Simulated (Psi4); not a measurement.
# C2H4Si (Si(CCH)H3) at HF/3-21G

What is the energy change on altering one bond length of C2H4Si (Si(CCH)H3) at HF/3-21G? 

The results are computed with Psi4 1.11.

1 further run of the same task is left out (set aside as unsound or not needed).

## Step 1: The structure to begin with

C2H4Si: 7 atoms, total charge 0, spin state singlet. SMILES: `[H][Si]([H])([H])C#C`. The shape is that of a GFN2-xTB optimisation.

Bond lengths: Si1–C2 1.848 Å, C2–C3 1.202 Å, C3–H4 1.052 Å, Si1–H5 1.465 Å, Si1–H6 1.464 Å, Si1–H7 1.465 Å. Angles: Si1–C2–C3 179.3°, C2–Si1–H5 108.0°, C2–Si1–H6 108.2°, C2–Si1–H7 108.1°, C2–C3–H4 179.9°, H5–Si1–H6 110.8°, H5–Si1–H7 110.8°, H6–Si1–H7 110.8°.

## Step 2: Energy and gradient at HF/3-21G

job.in reads:

```
memory 1600 MB

molecule mol {
  Si    -0.001310     0.003080    -1.091050
  C     -0.008950     0.001360     0.757280
  C      0.000000    -0.004760     1.959370
  H      0.006250    -0.009300     3.011790
  H      1.393830     0.007600    -1.537640
  H     -0.698780     1.206490    -1.549220
  H     -0.691030    -1.204480    -1.550540
  symmetry c1
  no_reorient
  no_com
}

set basis 3-21G
set puream true
set e_convergence 1e-09
set d_convergence 1e-08
set scf_type pk

energy_value, wavefunction = gradient('scf', return_wfn=True)
oeprop(wavefunction, 'WIBERG_LOWDIN_INDICES', 'QUADRUPOLE', 'MULLIKEN_CHARGES', title='SCF')
```

Command:

```bash
$ psi4 -n 1 job.in job.out
```

job.out:

```text
[...]
  Running in c1 symmetry.
[...]
  Nuclear repulsion =   82.929912490938520
[...]
  Multiplicity = 1
[...]
  Nalpha       = 15
  Nbeta        = 15
[...]
    Number of basis functions: 39
[...]
   @RHF iter   1:  -364.93081047795101   -9.63777e-01   5.28125e-03 DIIS/ADIIS
[...]
   @RHF iter  10:  -364.96435814754369   -7.38964e-13   4.73011e-09 DIIS
[...]
  @RHF Final Energy:  -364.96435814754369
   => Energetics <=
    Nuclear Repulsion Energy =             82.9299124909385199
    One-Electron Energy =                -667.0984782631262533
    Two-Electron Energy =                 219.2042076246440843
    Total Energy =                       -364.9643581475436918
[...]
  -Total Gradient:
     Atom            X                  Y                   Z
    ------   -----------------  -----------------  -----------------
       1        0.000214601767    -0.000059786115    -0.005540201593
       2       -0.000914048821     0.000417342777    -0.025759208677
       3        0.000705445692    -0.000318069922     0.017083714153
       4       -0.000043866330     0.000026092495     0.000509943293
       5       -0.006004206542    -0.000032469619     0.004536199534
       6        0.003045266565    -0.005315600362     0.004595294431
       7        0.002996807668     0.005282490746     0.004574258860
[...]
 Multipole Moments:
 ------------------------------------------------------------------------------------
     Multipole            Electronic (a.u.)      Nuclear  (a.u.)        Total (a.u.)
 ------------------------------------------------------------------------------------
 L = 1.  Multiply by 2.5417464519 to convert [e a0] to [Debye]
 Dipole X            :          0.1228013           -0.1167284            0.0060729
 Dipole Y            :         -0.0457110            0.0435204           -0.0021906
 Dipole Z            :          1.1952974           -1.1346105            0.0606870
 Magnitude           :                                                    0.0610294
 L = 2.  Multiply by 1.3450342976 to convert [e a0^2] to [Debye ang]
 Quadrupole XX       :        -31.8299956           10.3886623          -21.4413334
 Quadrupole XY       :          0.0012491           -0.0011920            0.0000570
[...]
  Mulliken Charges: (a.u.)
   Center  Symbol    Alpha    Beta     Spin     Total
       1    SI     6.42809  6.42809  0.00000  1.14382
       2     C     3.22309  3.22309  0.00000 -0.44618
       3     C     3.23170  3.23170  0.00000 -0.46340
       4     H     0.33422  0.33422  0.00000  0.33156
       5     H     0.59427  0.59427  0.00000 -0.18855
       6     H     0.59431  0.59431  0.00000 -0.18863
       7     H     0.59431  0.59431  0.00000 -0.18862
   Total alpha = 15.00000, Total beta = 15.00000, Total charge =  0.00000
  Wiberg Bond Indices using Orthogonal Lowdin Orbitals:
[...]
```

Wall time 1.7 s (1 thread of Intel Xeon 6975P-C (Granite Rapids), shared host); peak memory 0.18 GiB.

## Step 3: The distorted shape, same level

c2h4si.py reads:

```python
import psi4

psi4.set_memory(1600000000)
psi4.set_num_threads(1)
psi4.set_output_file('psi4.out', False)

molecule = psi4.geometry("""
Si    -0.79332214     0.00325789    -1.80863231
C     -0.80775965     0.00000756     1.68420518
C     -0.79084660    -0.01155756     3.95582606
H     -0.77903582    -0.02013692     5.94461163
H      2.63395696     0.01436192    -2.90571848
H     -2.11134943     2.27737320    -2.67444813
H     -2.09670405    -2.27869979    -2.67694256
units au
symmetry c1
""")

psi4.set_options({
    'basis': '3-21G',
    'reference': 'rhf',
    'puream': True,
    'e_convergence': 1e-09,
    'd_convergence': 1e-08,
    'scf_type': 'pk',
})

result, w = psi4.gradient('scf', molecule=molecule, return_wfn=True)
psi4.oeprop(w, 'DIPOLE', 'WIBERG_LOWDIN_INDICES', 'MULLIKEN_CHARGES', title='SCF')
print('gradient / Eh bohr^-1')
print(result.np.round(6))
print(f'energy = {w.energy():.10f} Eh')
```

Command:

```bash
$ python c2h4si.py
```

psi4.out, shortened:

```text
[...]
  Running in c1 symmetry.
[...]
  Nuclear repulsion =   81.502679368436418
[...]
  Multiplicity = 1
[...]
  Nalpha       = 15
  Nbeta        = 15
[...]
    Number of basis functions: 39
[...]
   @RHF iter   1:  -364.89482313805155   -1.06911e+00   5.29559e-03 DIIS/ADIIS
[...]
   @RHF iter  11:  -364.92942992489156   -3.06954e-12   4.35545e-09 DIIS
[...]
  @RHF Final Energy:  -364.92942992489156
   => Energetics <=
    Nuclear Repulsion Energy =             81.5026793684364179
    One-Electron Energy =                -663.9700198984809276
    Two-Electron Energy =                 217.5379106051530016
    Total Energy =                       -364.9294299248915650
[...]
  -Total Gradient:
     Atom            X                  Y                   Z
    ------   -----------------  -----------------  -----------------
       1       -0.059589953940    -0.000253780376     0.012389882481
       2       -0.003289389031     0.000407320253    -0.022838614451
       3        0.000574847145    -0.000319399693     0.017570978253
       4        0.000088035199     0.000026519037     0.000435722255
       5        0.063602956121     0.000197837174    -0.018225970774
       6       -0.000669314008    -0.004974362820     0.005344752022
       7       -0.000717181485     0.004915866425     0.005323250215
[...]
 Multipole Moments:
 ------------------------------------------------------------------------------------
     Multipole            Electronic (a.u.)      Nuclear  (a.u.)        Total (a.u.)
 ------------------------------------------------------------------------------------
 L = 1.  Multiply by 2.5417464519 to convert [e a0] to [Debye]
 Dipole X            :         -0.6237763            0.3825290           -0.2412473
 Dipole Y            :         -0.0016836           -0.0015393           -0.0032229
 Dipole Z            :          1.8939801           -1.6936851            0.2002951
 Magnitude           :                                                    0.3135742
[...]
  Mulliken Charges: (a.u.)
   Center  Symbol    Alpha    Beta     Spin     Total
       1    SI     6.47877  6.47877  0.00000  1.04246
       2     C     3.22511  3.22511  0.00000 -0.45023
       3     C     3.22470  3.22470  0.00000 -0.44940
[...]
```

On the terminal:

```text
Memory set to   1.490 GiB by Python driver.
  Threads set to 1 by Python driver.
gradient / Eh bohr^-1
[[-5.9590e-02 -2.5400e-04  1.2390e-02]
 [-3.2890e-03  4.0700e-04 -2.2839e-02]
 [ 5.7500e-04 -3.1900e-04  1.7571e-02]
 [ 8.8000e-05  2.7000e-05  4.3600e-04]
 [ 6.3603e-02  1.9800e-04 -1.8226e-02]
 [-6.6900e-04 -4.9740e-03  5.3450e-03]
 [-7.1700e-04  4.9160e-03  5.3230e-03]]
energy = -364.9294299249 Eh
```

It took 1.4 s on 1 thread of Intel Xeon 6975P-C (Granite Rapids), shared host; peak memory 0.18 GiB.

## Step 4: What came out

Level: HF/3-21G.

| quantity | value |
| --- | --- |
| first shape: total energy | -364.96436 Eh |
| first shape: dipole moment | 0.16 D |
| first shape: HOMO energy | -10.89 eV |
| first shape: LUMO energy | 4.40 eV |
| first shape: HOMO–LUMO gap | 15.29 eV |
| first shape: largest force on an atom | 1.326 eV/Å |
| distorted shape: total energy | -364.92943 Eh |
| distorted shape: dipole moment | 0.80 D |
| distorted shape: HOMO energy | -10.71 eV |
| distorted shape: LUMO energy | 3.16 eV |
| distorted shape: HOMO–LUMO gap | 13.87 eV |
| distorted shape: largest force on an atom | 3.402 eV/Å |
| energy change with the Si1–H5 bond stretched from 1.465 to 1.904 Å | 0.950 eV |

With the Si1–H5 bond stretched from 1.465 to 1.904 Å the energy rises by 0.95 eV (21.9 kcal/mol). The first shape isn't relaxed at this level, so the change isn't measured from a minimum. The largest force (first shape) is 1.33 eV/Å: the shape isn't a stationary point for this species at this level. Mulliken charges (first shape) run from -0.46 on C3 to +1.14 on Si1.
